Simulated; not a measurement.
# C6H12 (cis-4-Methyl-2-pentene): wB97X/6-31G(d) (spherical functions)

Aim: the energy change on altering one bond length of C6H12 (cis-4-Methyl-2-pentene) at wB97X/6-31G* (spherical functions), from 2 runs. 

Program for the calculation: unnamed code.

29 further runs of the same task are left out: 29 set aside as unsound or not needed. Runs told in other sessions of the task aren't counted.

### Step 1. Starting point

C6H12: 18 atoms, total charge 0, spin state singlet. SMILES: `C/C=C\C(C)C`. The shape is that of a PBE0-D4/def2-TZVP optimisation. This is one conformer, not always the lowest.

Some bond lengths: C1–C2 1.491 Å, C2–C3 1.330 Å, C3–C4 1.497 Å, C4–C5 1.526 Å, C4–C6 1.526 Å, C1–H7 1.095 Å, C1–H8 1.090 Å, C1–H9 1.095 Å, C2–H10 1.088 Å, C3–H11 1.090 Å, C4–H12 1.094 Å, C5–H13 1.093 Å, C5–H14 1.094 Å, C5–H15 1.092 Å, C6–H16 1.094 Å, C6–H17 1.092 Å. Some angles: C1–C2–C3 127.7°, C2–C3–C4 128.2°, C3–C4–C5 110.3°, C3–C4–C6 110.3°, C5–C4–C6 110.7°, C1–C2–H10 115.1°, C3–C2–H10 117.2°, C2–C1–H7 110.7°, C2–C1–H8 112.9°, C2–C1–H9 110.7°.

### Step 2. A single-point energy at wB97X/6-31G(d) (spherical functions)

Input file in.yaml:

```yaml
basis:
  gaussian:
    orbitals: 6-31G_st_-spherical.json
crystal:
  periodic: [false, false, false]
  atoms:
    - {symbol: C, position_ang: [1.246440, -1.936650, -0.997750]}
    - {symbol: C, position_ang: [1.663220, -0.680150, -0.310810]}
    - {symbol: C, position_ang: [0.880010, 0.277490, 0.176940]}
    - {symbol: C, position_ang: [-0.615120, 0.345760, 0.164700]}
    - {symbol: C, position_ang: [-1.082920, 1.569170, -0.619110]}
    - {symbol: C, position_ang: [-1.155190, 0.380110, 1.591960]}
    - {symbol: H, position_ang: [1.670340, -1.985420, -2.005930]}
    - {symbol: H, position_ang: [0.164380, -2.034520, -1.084530]}
    - {symbol: H, position_ang: [1.621320, -2.813910, -0.460770]}
    - {symbol: H, position_ang: [2.737830, -0.546660, -0.204310]}
    - {symbol: H, position_ang: [1.364960, 1.131200, 0.650620]}
    - {symbol: H, position_ang: [-1.014530, -0.545910, -0.327910]}
    - {symbol: H, position_ang: [-2.174290, 1.634770, -0.627320]}
    - {symbol: H, position_ang: [-0.697160, 2.487970, -0.166630]}
    - {symbol: H, position_ang: [-0.733000, 1.534310, -1.652960]}
    - {symbol: H, position_ang: [-0.771760, 1.253440, 2.128650]}
    - {symbol: H, position_ang: [-0.857590, -0.510650, 2.149170]}
    - {symbol: H, position_ang: [-2.246940, 0.439640, 1.595970]}
hamiltonian:
  xc: {name: wB97X}
accuracy: high
output: {orbitals: {seedname: orbitals}}
```

The basis set 6-31G* is read from a file made from the Basis Set Exchange's data (not shown).

Run with:

```console
$ dft run in.yaml --threads 1 --pin off --max-ram 3480MiB --events-out events.jsonl --progress --plain --runs-dir runs
```

The log of the run:

```text
Warning: RAYON_NUM_THREADS=1 ignored (pool sized by the plan → 1); use --threads N
Functional definition: wB97X
  name "wB97X"
  parameter omega = 0.3/bohr
  parameter cx = 0.157706
  parameter cx1 = 0.726479
  parameter cx2 = 1.04760
  parameter cx3 = -5.70635
  parameter cx4 = 13.2794
  parameter css1 = -4.33879
  parameter css2 = 18.2308
  parameter css3 = -31.7430
  parameter css4 = 17.2901
  parameter cos1 = 2.37031
  parameter cos2 = -11.3995
  parameter cos3 = 6.58405
  parameter cos4 = -3.78132
  exchange = spin_sum(e_x_unif_sr(omega)*poly(b97_u_x, 1 - cx, cx1, cx2, cx3, cx4)) + cx*exact_x_sr(omega)
      + exact_x_lr(omega)
  correlation = spin_sum(e_c_pw_same_spin*poly(b97_u_same, 1, css1, css2, css3, css4))
      + integral(e_c_pw_opposite_spin*poly(b97_u_opposite, 1, cos1, cos2, cos3, cos4))
2809 factors; integrals over basis functions are off by at most 3.1e-9 eV
460 factors; integrals over basis functions are off by at most 2.0e-9 eV
mean field evaluation 1: about -6412.1988 eV, gradient 3.7e1 eV
mean field evaluation 2: about -6414.3714 eV, gradient 2.3e1 eV
mean field evaluation 4: about -6415.6479 eV, gradient 1.3e0 eV
mean field evaluation 8: about -6415.9267 eV, gradient 3.3e-2 eV
mean field evaluation 16: about -6415.9267 eV, gradient 8.8e-6 eV
mean field -6415.92673139 eV, -235.7809585072 hartree, gradient 5.2e-8 eV, S^2 0.000000; 0 other end points of the search recorded, 0 dependent functions left out
reference -6415.92672865 eV, -235.7809584065 hartree; 24, 24 occupied and 84, 84 virtual orbitals, 2809 factors
Total energy: -6415.92672865 eV, -235.7809584065 hartree
```

Run time: 53 s. Hardware: 1 thread of Arm Neoverse V1, shared host; peak memory 0.8 GiB.

### Step 3. The distorted shape

Input file run.yaml:

```yaml
crystal:
  periodic: [false, false, false]
  atoms:
    - {symbol: C, position_ang: [1.034505, -1.912267, -0.493695]}
    - {symbol: C, position_ang: [1.451285, -0.655767, 0.193245]}
    - {symbol: C, position_ang: [0.668075, 0.301873, 0.680995]}
    - {symbol: C, position_ang: [-0.827055, 0.370143, 0.668755]}
    - {symbol: C, position_ang: [-1.294855, 1.593553, -0.115055]}
    - {symbol: C, position_ang: [-1.367125, 0.404493, 2.096015]}
    - {symbol: H, position_ang: [1.670340, -1.985420, -2.005930]}
    - {symbol: H, position_ang: [-0.047555, -2.010137, -0.580475]}
    - {symbol: H, position_ang: [1.409385, -2.789527, 0.043285]}
    - {symbol: H, position_ang: [2.525895, -0.522277, 0.299745]}
    - {symbol: H, position_ang: [1.153025, 1.155583, 1.154675]}
    - {symbol: H, position_ang: [-1.226465, -0.521527, 0.176145]}
    - {symbol: H, position_ang: [-2.386225, 1.659153, -0.123265]}
    - {symbol: H, position_ang: [-0.909095, 2.512353, 0.337425]}
    - {symbol: H, position_ang: [-0.944935, 1.558693, -1.148905]}
    - {symbol: H, position_ang: [-0.983695, 1.277823, 2.632705]}
    - {symbol: H, position_ang: [-1.069525, -0.486267, 2.653225]}
    - {symbol: H, position_ang: [-2.458875, 0.464023, 2.100025]}
basis:
  gaussian:
    orbitals: 6-31G_st_-spherical.json
hamiltonian:
  xc: {name: wB97X}
accuracy: high
output: {orbitals: {seedname: orbitals}}
```

The basis set 6-31G* is read from a file made from the Basis Set Exchange's data (not shown).

Run with:

```console
$ dft run run.yaml --threads 1 --pin off --max-ram 3480MiB --events-out events.jsonl --progress --plain --runs-dir runs
```

The log of the run, shortened:

```text
Warning: RAYON_NUM_THREADS=1 ignored (pool sized by the plan → 1); use --threads N
[... 2 set-up lines as earlier in the session ...]
[...]
      + exact_x_lr(omega)
[...]
      + integral(e_c_pw_opposite_spin*poly(b97_u_opposite, 1, cos1, cos2, cos3, cos4))
2811 factors; integrals over basis functions are off by at most 3.0e-9 eV
471 factors; integrals over basis functions are off by at most 2.2e-9 eV
[...]
mean field -6413.86509676 eV, -235.7051948320 hartree, gradient 3.5e-8 eV, S^2 0.000000; 0 other end points of the search recorded, 0 dependent functions left out
reference -6413.86509394 eV, -235.7051947285 hartree; 24, 24 occupied and 84, 84 virtual orbitals, 2811 factors
Total energy: -6413.86509394 eV, -235.7051947285 hartree
```

It took 56 s on 1 thread of Arm Neoverse V1, shared host; peak memory 0.8 GiB.

### Step 4. Outcome

Level: wB97X/6-31G* (spherical functions).

| quantity | value |
| --- | --- |
| first shape: total energy | -235.78096 Eh |
| first shape: HOMO energy | -9.04 eV |
| first shape: LUMO energy | 3.45 eV |
| first shape: HOMO–LUMO gap | 12.49 eV |
| distorted shape: total energy | -235.70519 Eh |
| distorted shape: HOMO energy | -8.98 eV |
| distorted shape: LUMO energy | 2.09 eV |
| distorted shape: HOMO–LUMO gap | 11.07 eV |
| energy change with the C1–H7 bond stretched from 1.095 to 1.642 Å | 2.062 eV |

What this shows: With the C1–H7 bond stretched from 1.095 to 1.642 Å the energy rises by 2.06 eV (199 kJ/mol). The first shape isn't relaxed at this level, so the change isn't measured from a minimum.
